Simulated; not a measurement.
The input, for the program:

```yaml
crystal:
  periodic: [false, false, false]
  atoms:
    - {symbol: Sn, position_ang: [0.000000, 0.000000, 0.000000]}
    - {symbol: H, position_ang: [0.000000, 0.000000, 3.490000]}
basis:
  gaussian: {orbitals: def2-TZVPP}
total_charge: 1
magnetization: {spin_polarized: false, initial_magnetization: 2}
correlation: {method: sc_nevpt2, electrons: outside_noble_gas, active_space: {window: {electrons: 4, orbitals: 4}}}
```

```sh
$ dft run in.yaml --threads 1 --pin off --events-out ev --progress --plain --max-ram 2393MiB
```

The program prints:

```
547 factors; integrals over basis functions are off by at most 7.0e-4 eV
mean field evaluation 1: about -5811.1477 eV, gradient 7.4e0 eV
mean field evaluation 2: about -5811.1499 eV, gradient 7.4e0 eV
mean field evaluation 4: about -5811.9646 eV, gradient 8.0e-1 eV
mean field evaluation 8: about -5811.9671 eV, gradient 2.4e-1 eV
mean field evaluation 16: about -5811.9724 eV, gradient 1.8e-1 eV
mean field evaluation 32: about -5811.8590 eV, gradient 3.6e-1 eV
mean field evaluation 64: about -5811.8516 eV, gradient 2.6e-1 eV
mean field -5811.96888464 eV, -213.5859170167 hartree, gradient 5.8e-7 eV, S^2 2.000000; 8 other end points of the search recorded, 0 dependent functions left out
reference -5811.96888464 eV, -213.5859170167 hartree; 12, 10 occupied and 52, 54 virtual orbitals, 547 factors
state -5812.27785332 eV, -213.5972714060 hartree
state -5812.27785332 eV, -213.5972714060 hartree; corrected -5812.96693642 eV, -213.6225947429 hartree
Total energy: -5812.96693642 eV, -213.6225947429 hartree
```

Natural occupations: 1.9664 1.0000 0.9999 0.0336.

For the same geometry and basis full CI lies 321.0 meV lower.

Ran on 1 thread of Arm Neoverse V1, shared host: 6.5 s wall, 0.1 GiB peak host memory.
